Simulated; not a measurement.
Input file:

```yaml
crystal:
  periodic: [false, false, false]
  atoms:
    - {symbol: Na, position_ang: [0.000000, 0.000000, 0.000000]}
    - {symbol: Na, position_ang: [0.000000, 0.000000, 3.169000]}
basis:
  gaussian: {orbitals: "6-31G*"}
total_charge: -1
magnetization: {spin_polarized: false, initial_magnetization: 1}
correlation: {method: bccd, electrons: outside_noble_gas}
accuracy: high
output: {forces: true}
```

```sh
$ dft run in.yaml --threads 1 --pin off --events-out ev --progress --plain --max-ram 2393MiB
```

Log:

```
619 factors; integrals over basis functions are off by at most 3.1e-9 eV
mean field evaluation 1: about -8807.7355 eV, gradient 1.5e0 eV
mean field evaluation 2: about -8807.7378 eV, gradient 1.5e0 eV
mean field evaluation 4: about -8807.7800 eV, gradient 6.5e-2 eV
mean field evaluation 8: about -8807.7799 eV, gradient 4.1e-4 eV
mean field evaluation 16: about -8807.7799 eV, gradient 1.4e-5 eV
mean field evaluation 32: about -8807.8209 eV, gradient 4.3e-6 eV
mean field evaluation 64: about -8807.0357 eV, gradient 8.1e-2 eV
mean field evaluation 96: about -8806.9527 eV, gradient 2.0e0 eV
mean field evaluation 128: about -8807.7710 eV, gradient 1.2e0 eV
mean field evaluation 160: about -8806.5647 eV, gradient 5.6e-2 eV
...
mean field -8807.82091579 eV, -323.6814485000 hartree, gradient 9.1e-8 eV, S^2 0.750000; 19 other end points of the search recorded, 0 dependent functions left out
...
determinant -8807.82091579 eV, -323.6814485000 hartree, with singles and doubles -8808.80159763 eV, -323.7174878927 hartree
determinant -8807.77991527 eV, -323.6799417587 hartree, with singles and doubles -8808.82686525 eV, -323.7184164605 hartree
determinant -8807.03327239 eV, -323.6525031389 hartree, with singles and doubles -8807.97220547 eV, -323.6870082929 hartree
determinant -8806.56487800 eV, -323.6352899623 hartree, with singles and doubles -8807.79798954 eV, -323.6806059757 hartree
determinant -8806.44895768 eV, -323.6310299694 hartree, with singles and doubles -8807.76969319 eV, -323.6795661041 hartree
determinant -8806.03307926 eV, -323.6157467194 hartree, with singles and doubles -8807.22787349 eV, -323.6596545972 hartree
determinant -8805.30255249 eV, -323.5889003556 hartree, with singles and doubles -8806.33843709 eV, -323.6269684125 hartree
determinant -8805.27188747 eV, -323.5877734367 hartree, with singles and doubles -8805.98836902 eV, -323.6141036484 hartree
determinant -8807.82091579 eV, -323.6814485000 hartree, with singles and doubles -8808.79172005 eV, -323.7171248983 hartree
determinant -8807.77991527 eV, -323.6799417587 hartree, with singles and doubles -8808.79381832 eV, -323.7172020085 hartree
10 core orbitals not correlated: weight in the atoms' cores, before any rotation towards them, 1.000 or more for the frozen orbitals, at most 0.000 for the correlated occupied ones
reference -8807.77991527 eV, -323.6799417587 hartree; 2, 1 occupied and 26, 27 virtual orbitals, 619 factors
second order -0.61896729 eV of doubles, -0.05857937 eV of singles
...
cycle  15  -1.02093412 eV  change    2.0e-8 eV  update   3.3e-8
cycle  16  -1.02093412 eV  change    1.6e-9 eV  update   1.5e-7
cycle  17  -1.02093410 eV  change    1.7e-8 eV  update   8.0e-8
cycle  18  -1.02093408 eV  change    2.2e-8 eV  update   3.5e-8
cycle  19  -1.02093407 eV  change    1.1e-8 eV  update   1.2e-8
cycle  20  -1.02093407 eV  change   5.0e-12 eV  update   4.2e-9
cycle  21  -1.02093407 eV  change  -1.5e-10 eV  update   2.6e-9
cycle  22  -1.02093407 eV  change  -5.3e-10 eV  update   1.4e-9
cycle  23  -1.02093407 eV  change  -4.4e-10 eV  update  4.0e-10
cycle  24  -1.02093407 eV  change   7.2e-11 eV  update  1.7e-10
the calculation of the forces begins
Total energy: -8808.80084934 eV, -323.7174603937 hartree
Atom 0 at     0.000000     0.000000     0.000000 Å, force     0.000000    -0.000000    -0.321235 eV/Å
Atom 1 at     0.000000     0.000000     3.169000 Å, force    -0.000000     0.000000     0.321235 eV/Å
Dipole moment:    -0.000000    -0.000000     0.000000 e Å
```

Forces (eV/Å):
```
Na   0.000  0.000 -0.321
Na   0.000  0.000  0.321
```

The singles that turn the determinant into the Brueckner one have T1 = 0.066.

Ran on 1 thread of Arm Neoverse V1, shared host: 4.5 s wall, 0.13 GiB peak host memory.
